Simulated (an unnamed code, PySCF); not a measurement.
Complex: HF (SMILES F) (first 2 atoms) with HF (SMILES F); geometry from B3LYP-D3(BJ)/def2-TZVP.
(charge 0, multiplicity 1):
```xyz
4

F     -0.00194    -0.04565     0.24124
H     -0.53058    -0.70195    -0.14685
F     -0.14213    -0.33612     2.93755
H      0.00303    -0.11432     2.04420
```

Monomers are frozen at their geometry in the pair; levels with a basis set take the counterpoise correction.

Correlated levels freeze the cores. CBS: X⁻³ extrapolation of the correlation energy, Hartree–Fock from the larger set.

Programs: unnamed code; PySCF for the dispersion terms.

PBE/def2-TZVPPD gives -19.5 kJ/mol for the interaction energy.

### Question
How do the other levels lie against it? Give each less PBE: PBE-D3(BJ)/def2-TZVPPD, r2SCAN/def2-TZVPPD, B3LYP/def2-TZVPPD, wB97M-V/def2-TZVPPD, B2PLYP/def2-TZVPPD, MP2/CBS(aug-cc-pVTZ, aug-cc-pVQZ), CCSD(T)/CBS(aug-cc-pVTZ, aug-cc-pVQZ).

### Answer
PBE-D3(BJ)/def2-TZVPPD -1.0; r2SCAN/def2-TZVPPD -1.7; B3LYP/def2-TZVPPD 0.9; wB97M-V/def2-TZVPPD -0.1; B2PLYP/def2-TZVPPD 0.7; MP2/CBS(aug-cc-pVTZ, aug-cc-pVQZ) 0.4; CCSD(T)/CBS(aug-cc-pVTZ, aug-cc-pVQZ) -0.2 kJ/mol. 3 of 7 lie above PBE; the widest gap is to r2SCAN/def2-TZVPPD.
